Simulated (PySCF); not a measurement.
Simulated outer-valence photoelectron spectrum of `C=N/C=N/C`. Method: EOM-IP-CCSD/aug-cc-pVDZ in PySCF, restricted Hartree–Fock reference, frozen core, non-relativistic, gas phase, PBE0-D3(BJ)/def2-SVP geometry.

Each root has a Gaussian of 0.8 eV full width with its one-hole share as area; cross sections and vibrations are left out, and the highest printed point is 100.

```json
{"ionisation energy (eV)": "8.6", "intensity": "0"}
{"ionisation energy (eV)": "8.8", "intensity": "3"}
{"ionisation energy (eV)": "9.0", "intensity": "11"}
{"ionisation energy (eV)": "9.2", "intensity": "33"}
{"ionisation energy (eV)": "9.4", "intensity": "67"}
{"ionisation energy (eV)": "9.6", "intensity": "97"}
{"ionisation energy (eV)": "9.8", "intensity": "100"}
{"ionisation energy (eV)": "10.0", "intensity": "74"}
{"ionisation energy (eV)": "10.2", "intensity": "42"}
{"ionisation energy (eV)": "10.4", "intensity": "27"}
{"ionisation energy (eV)": "10.6", "intensity": "33"}
{"ionisation energy (eV)": "10.8", "intensity": "47"}
{"ionisation energy (eV)": "11.0", "intensity": "52"}
{"ionisation energy (eV)": "11.2", "intensity": "41"}
{"ionisation energy (eV)": "11.4", "intensity": "23"}
{"ionisation energy (eV)": "11.6", "intensity": "9"}
{"ionisation energy (eV)": "11.8", "intensity": "4"}
{"ionisation energy (eV)": "12.0", "intensity": "5"}
{"ionisation energy (eV)": "12.2", "intensity": "14"}
{"ionisation energy (eV)": "12.4", "intensity": "31"}
{"ionisation energy (eV)": "12.6", "intensity": "47"}
{"ionisation energy (eV)": "12.8", "intensity": "51"}
{"ionisation energy (eV)": "13.0", "intensity": "40"}
{"ionisation energy (eV)": "13.2", "intensity": "26"}
{"ionisation energy (eV)": "13.4", "intensity": "23"}
{"ionisation energy (eV)": "13.6", "intensity": "34"}
{"ionisation energy (eV)": "13.8", "intensity": "49"}
{"ionisation energy (eV)": "14.0", "intensity": "53"}
{"ionisation energy (eV)": "14.2", "intensity": "45"}
{"ionisation energy (eV)": "14.4", "intensity": "39"}
{"ionisation energy (eV)": "14.6", "intensity": "45"}
{"ionisation energy (eV)": "14.8", "intensity": "57"}
{"ionisation energy (eV)": "15.0", "intensity": "65"}
{"ionisation energy (eV)": "15.2", "intensity": "68"}
{"ionisation energy (eV)": "15.4", "intensity": "70"}
{"ionisation energy (eV)": "15.6", "intensity": "72"}
{"ionisation energy (eV)": "15.8", "intensity": "71"}
{"ionisation energy (eV)": "16.0", "intensity": "68"}
{"ionisation energy (eV)": "16.2", "intensity": "57"}
{"ionisation energy (eV)": "16.4", "intensity": "38"}
{"ionisation energy (eV)": "16.6", "intensity": "19"}
{"ionisation energy (eV)": "16.8", "intensity": "7"}
{"ionisation energy (eV)": "17.0", "intensity": "2"}
{"ionisation energy (eV)": "17.2", "intensity": "0"}
```

Where are the maxima, and how many lines lie under the curve?

5 maxima, at 9.7, 11.0, 12.8, 14.0 and 15.7 eV, from 8 lines. At this width some lines have no maximum of their own.

List the lines with their holes.

```csv
E (eV),leading hole (HF orbital),area,Koopmans (eV)
9.68,HOMO-1,0.94,11.26
9.76,HOMO,0.95,10.37
10.96,HOMO-2,0.95,11.99
12.75,HOMO-3,0.95,13.27
13.94,HOMO-4,0.95,15.00
14.89,HOMO-5,0.94,15.94
15.52,HOMO-6,0.93,16.97
16.12,HOMO-7,0.94,17.85
```

The widest gap, 1.79 eV, lies between 10.96 and 12.75 eV. Only orbitals with −ε under 21 eV, eight at most, were ionised, so the high end of the curve may lack lines.

Conformer computed: `[CH2:1]=[N:2]/[CH:3]=[N:4]/[CH3:5]`: C1–N2–C3–N4 43°.

One conformer stands for the species.

Cost: the PySCF run behind this (11 atoms in its input) took 8.5 min of wall time on one thread of Arm Neoverse V1, with a peak memory of 3 GiB. The host was shared, so the time is rough.
